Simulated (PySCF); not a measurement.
Species: C3H3N.
Atom-mapped SMILES: `[C-:1]#[N+:2][CH:3]=[CH2:4]` (hydrogens: H5 on C3; H6, H7 on C4)

Structure used (PBE0-D3(BJ)/def2-SVP), in Å, numbered top down from 1:
```
atom  x, y, z in Å
C1     0.2448   -0.1703    2.4830
N2     0.1816    0.0890    1.3367
C3     0.1209    0.4415    0.0119
C4    -0.1827   -0.4179   -0.9634
H5     0.3425    1.4948   -0.1875
H6    -0.2137   -0.0727   -1.9977
H7    -0.4017   -1.4665   -0.7515
```

Computed with PBE0-D3(BJ)/def2-SVP geometry optimisation, gas phase in PySCF.

Take the most abundant isotopes and a rigid rotor. 

(1) What are A, B and C (cm⁻¹)?

(2) What kind of rotor is it?

(3) Is it planar, by Δ = Ic − Ia − Ib?

(4) Which types of transition are allowed, and where do some lines up to J = 4 fall?

(5) Estimate the classical rotational partition function at 298.15 K and 500 K.

Results:

(1) Ia = 9.69, Ib = 94.13, Ic = 103.81 u·Å²; 505379 MHz·u·Å²/I gives 52173, 5369 and 4868 MHz, that is A = 1.74032, B = 0.17909, C = 0.16238 cm⁻¹.

(2) A near-prolate asymmetric top. Ray's parameter κ = (2B − A − C)/(A − C) = -0.979; −1 is the prolate and +1 the oblate limit.

(3) Planar: Δ = Ic − Ia − Ib = 0.00 u·Å². For a rigid frame Δ = −2 Σ m c², so it vanishes when all atoms lie in the ab plane; here none is more than 0.01 Å from it.

(4) The dipole components are |μa| = 3.41 D, |μb| = 0.79 D, |μc| = 0.00 D; the mirror of this Cs structure is the ab plane, so μc vanishes by symmetry and there are no c-type lines. The squared components, which scale the intensities, stand as 1.00 : 0.05 (a : b). Some lines, for components of 0.1 D or more:

| type | branch | J(Ka,Kc) | MHz | lower level (cm⁻¹) |
| --- | --- | --- | --- | --- |
| a | Q | 1(1,0) ← 1(1,1) | 501 | 1.903 |
| a | Q | 4(1,3) ← 4(1,4) | 5010 | 4.900 |
| a | R | 2(0,2) ← 1(0,1) | 20470 | 0.341 |
| a | R | 3(0,3) ← 2(0,2) | 30696 | 1.024 |
| a | R | 4(2,3) ← 3(2,2) | 40946 | 8.327 |
| a | R | 4(3,2) ← 3(3,1) | 40957 | 16.175 |
| a | R | 4(2,2) ← 3(2,1) | 40986 | 8.328 |
| b | Q | 3(1,2) ← 3(0,3) | 48575 | 2.048 |
| b | Q | 4(1,3) ← 4(0,4) | 49609 | 3.413 |
| b | R | 1(1,1) ← 0(0,0) | 57042 | 0.000 |
| b | R | 2(1,2) ← 1(0,1) | 66778 | 0.341 |
| b | R | 3(1,3) ← 2(0,2) | 76265 | 1.024 |
| b | Q | 2(2,0) ← 2(1,1) | 140417 | 2.619 |
| b | Q | 4(2,3) ← 4(1,4) | 143677 | 4.900 |
| b | R | 2(2,0) ← 1(1,1) | 161893 | 1.903 |
| b | R | 3(2,2) ← 2(1,1) | 171125 | 2.619 |
| b | R | 4(2,3) ← 3(1,2) | 180610 | 3.668 |
| b | R | 4(2,2) ← 3(1,3) | 183676 | 3.568 |
| b | Q | 3(3,0) ← 3(2,1) | 235257 | 8.328 |
| b | Q | 3(3,1) ← 3(2,2) | 235277 | 8.327 |
| b | R | 3(3,1) ← 2(2,0) | 265984 | 7.303 |
| b | R | 4(3,2) ← 3(2,1) | 276213 | 8.328 |
| b | Q | 4(4,0) ← 4(3,1) | 329376 | 17.541 |
| b | R | 4(4,0) ← 3(3,1) | 370333 | 16.175 |

(5) Point group Cs, symmetry number σ = 1; q = (√π/σ)·√((kT/h)³/(ABC)), k/h = 20836.6 MHz/K: 23500 at 298.15 K, 51000 at 500 K.

No frequency check. Constants of a rigid frame at the computed geometry: no zero-point averaging, no centrifugal distortion. Quadrupole hyperfine structure (14N) is left out.

On Arm Neoverse V1, one thread (shared host), this took 11 s of wall time and 0.30 GiB of memory at its peak. These figures are those of the optimisation.
